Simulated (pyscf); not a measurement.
H₃C–SnH₃ + H₂O -> H₃C–SnH₂–OH + H₂, a four-centre exchange (singlet surface; H–Sn, H–O broken, O–Sn, H–H formed). Single points on ωB97X-D3(BJ)/def2-SVP structures (PySCF, gas phase). Energies in kJ/mol from the separated reactants.

Small-basis levels: PySCF, no dispersion term, spherical d functions. AM1 to PM7: differences of heats of formation from MOPAC. GFN2-xTB: tblite. Cost: rough CPU time at the saddle relative to B3LYP/6-31G*+LANL2DZ, from one job on a shared machine.

```tsv
level	barrier	reaction energy	cost
HF/6-31G*+LANL2DZ	…	-11.4	0.1
MP2/6-31G*+LANL2DZ	136.0	-54.8	0.1
SVWN5/6-31G*+LANL2DZ	53.7	-23.4	0.9
BP86/6-31G*+LANL2DZ	99.9	-29.1	1
PBE/6-31G*+LANL2DZ	93.8	-27.7	2
B3LYP/6-31G*+LANL2DZ	…	-31.3	1
M06-2X/6-31G*+LANL2DZ	117.3	-35.1	2
B3LYP/6-311+G**+LANL2DZ	142.7	-3.2	2
PBE/def2-SVP	100.7	+1.6	3
B3LYP/def2-SVP	129.2	+3.9	2
GFN2-xTB	181.6	+39.8	–
PM6	135.7	-110.6	–
ωB97M-D3(BJ)/def2-TZVP	…	+0.5	–
```

Problem. What belongs in the gaps?

Solution. 
- HF/6-31G*+LANL2DZ, barrier: 198.4
- B3LYP/6-31G*+LANL2DZ, barrier: 120.2
- ωB97M-D3(BJ)/def2-TZVP, barrier: 142.6

Against the last row the barrier runs from -88.9 (SVWN5/6-31G*+LANL2DZ) to +55.8 kJ/mol (HF/6-31G*+LANL2DZ). ωB97M-D3(BJ)/def2-TZVP has limits of its own. At the saddle there is also a short H–Sn contact that neither side keeps. This is the saddle that the search found; another between the same sides may lie lower. Tin carries the def2 core potential in the def2 rows and the larger-core LANL2 one in the LANL2DZ rows, both without spin-orbit coupling.
